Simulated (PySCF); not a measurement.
One of the candidates below gave these computed data.

All candidates are C3H6S.

| technique | computed result |
| --- | --- |
| Dipole | 2.99 D [CAM-B3LYP/def2-SVPD] |
| UV, first state | lowest singlet excitation: 2.58 eV (481 nm, f = 0.000) [TDDFT CAM-B3LYP/def2-SVPD] |
| UV, strongest line | among the 8 lowest singlet transitions: S2 at 5.83 eV (213 nm, f = 0.282) [TDDFT CAM-B3LYP/def2-SVPD] |
| Triplet | lowest triplet excitation (Tamm–Dancoff): 2.12 eV [TDA CAM-B3LYP/def2-SVPD] |
| Rotational structure | rotational constants A, B, C: 8.754, 5.035, 3.328 GHz [GFN2-xTB] |
| Polarisability | 59.6 au [CAM-B3LYP/def2-SVPD] |

The electronic properties come from PySCF, for the isolated species, density fitting. Levels stand in brackets. Geometry: GFN2-xTB; no solvent, vibrations or thermal averaging.

**Question.** Which candidate is it?
A. `CC(C)=S` (thioacetone)
B. `C1CSC1` (thietane)
C. `C=CSC` ((methylthio)ethene)

**Answer.** A. It is `CC(C)=S`. Numbering: `[CH3:1][C:2]([CH3:3])=[S:4]`. Its formula, C3H6S, gives 1 degree of unsaturation: 0 rings and 1 π bond in the structure found. S1 is mainly HOMO→LUMO (weight 0.99); the largest Löwdin shares of the orbital it empties are 0.77 on the thiocarbonyl sulfur, 0.11 on the thiocarbonyl carbon and 0.04 on each of 2 atoms of one kind (methyl carbon), of the orbital it fills 0.42 on the thiocarbonyl sulfur, 0.38 on the thiocarbonyl carbon and 0.05 on each of 2 atoms of one kind (methyl carbon). The optimised geometry has point group C2v and is an asymmetric top.

The others, at the same levels:
- `C=CSC` fails: its computed lowest singlet excitation is 5.49 eV (226 nm, f = 0.001) (against 2.58 eV), lowest triplet excitation (Tamm–Dancoff) is 3.96 eV (against 2.12 eV) and rotational constant A is 10.626 GHz (against 8.754 GHz).
- `C1CSC1` fails: its computed lowest singlet excitation is 4.54 eV (273 nm, f = 0.000) (against 2.58 eV), lowest triplet excitation (Tamm–Dancoff) is 4.08 eV (against 2.12 eV) and strongest line among the 8 lowest singlet transitions is S4 at 6.61 eV (187 nm, f = 0.043) (against S2 at 5.83 eV).

Each candidate is one conformer, not necessarily the lowest. Dipoles, sizes and rotational constants follow the conformer. The torsions of the flexible species, by atom-mapped SMILES:
- `[CH2:1]=[CH:2][S:3][CH3:4]`: C1–C2–S3–C4 -1°

Run times: 3 timed runs behind this (TDDFT CAM-B3LYP/def2-SVPD; inputs of 10 atoms) took 8.5 to 10 s of wall time each, on one thread (processor not recorded).
